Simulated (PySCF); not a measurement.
# Cl2 (chlorine) at HF/3-21G

What is the energy change on altering one bond length of Cl2 (chlorine) at HF/3-21G? Input form: a Python script.

The calculation is run with PySCF 2.14.0.

2 further runs of the same task are left out: 2 set aside as unsound or not needed.

**1. The structure to begin with**

Cl2: 2 atoms, total charge 0, spin state singlet. As SMILES, `ClCl`. The coordinates come from a PBE0-D4/def2-TZVP relaxation.

Bond lengths: Cl1–Cl2 1.982 Å.

**2. A single-point energy at HF/3-21G**

geometry.xyz reads:

```xyz
2
Cl2
Cl     0.845690    -0.281600     0.433600
Cl    -0.845690     0.281600    -0.433600
```

input.py reads:

```python
from pyscf import gto, scf

system = gto.Mole()
system.atom = 'geometry.xyz'
system.max_memory = 1860
system.verbose = 3
system.basis = '3-21g'
system.charge = 0
system.build()

myscf = scf.RHF(system)
myscf.conv_tol = 1e-10
myscf.kernel()
if not myscf.converged:
    myscf = myscf.newton().run(myscf.mo_coeff, myscf.mo_occ)

energy = myscf.e_tot
print('Final energy', energy)
```

Command:

```sh
$ OMP_NUM_THREADS=1 python input.py
```

What it wrote:

```text
converged SCF energy = -914.526282504213
Final energy -914.5262825042125
```

It took 0.6 s on 1 thread of Arm Neoverse V1, shared host; peak memory 0.099 GiB.

**3. The distorted shape, same level**

job.py reads:

```python
from pyscf import gto

molecule = gto.Mole()
molecule.atom = '''
Cl       1.099410      -0.366084       0.563687
Cl      -0.845690       0.281600      -0.433600
'''
molecule.spin = 0
molecule.verbose = 3
molecule.charge = 0
molecule.basis = '3-21g'
molecule.max_memory = 1860
molecule.build()

calc0 = molecule.RHF()
calc0.conv_tol = 1e-10
calc0.kernel()
if not calc0.converged:
    calc0 = calc0.newton().run(calc0.mo_coeff, calc0.mo_occ)

etot = calc0.e_tot
print('E = %.10f Eh' % etot)
```

Command:

```sh
$ OMP_NUM_THREADS=1 python job.py
```

What it wrote:

```text
converged SCF energy = -914.541846822368
E = -914.5418468224 Eh
```

Wall time 0.74 s (1 thread of Arm Neoverse V1, shared host); peak memory 0.12 GiB.

**4. Results**

Level: HF/3-21G.

| quantity | value |
| --- | --- |
| first shape: total energy | -914.52628 Eh |
| first shape: dipole moment | 0.00 D |
| first shape: HOMO energy | -12.50 eV |
| first shape: LUMO energy | 0.52 eV |
| first shape: HOMO–LUMO gap | 13.02 eV |
| distorted shape: total energy | -914.54185 Eh |
| distorted shape: dipole moment | 0.00 D |
| distorted shape: HOMO energy | -13.01 eV |
| distorted shape: LUMO energy | -1.77 eV |
| distorted shape: HOMO–LUMO gap | 11.24 eV |
| energy change with the Cl1–Cl2 bond stretched from 1.982 to 2.280 Å | -0.424 eV |

What this shows: With the Cl1–Cl2 bond stretched from 1.982 to 2.280 Å the energy falls by 0.42 eV (9.8 kcal/mol). The first shape isn't relaxed at this level, so the change isn't measured from a minimum.
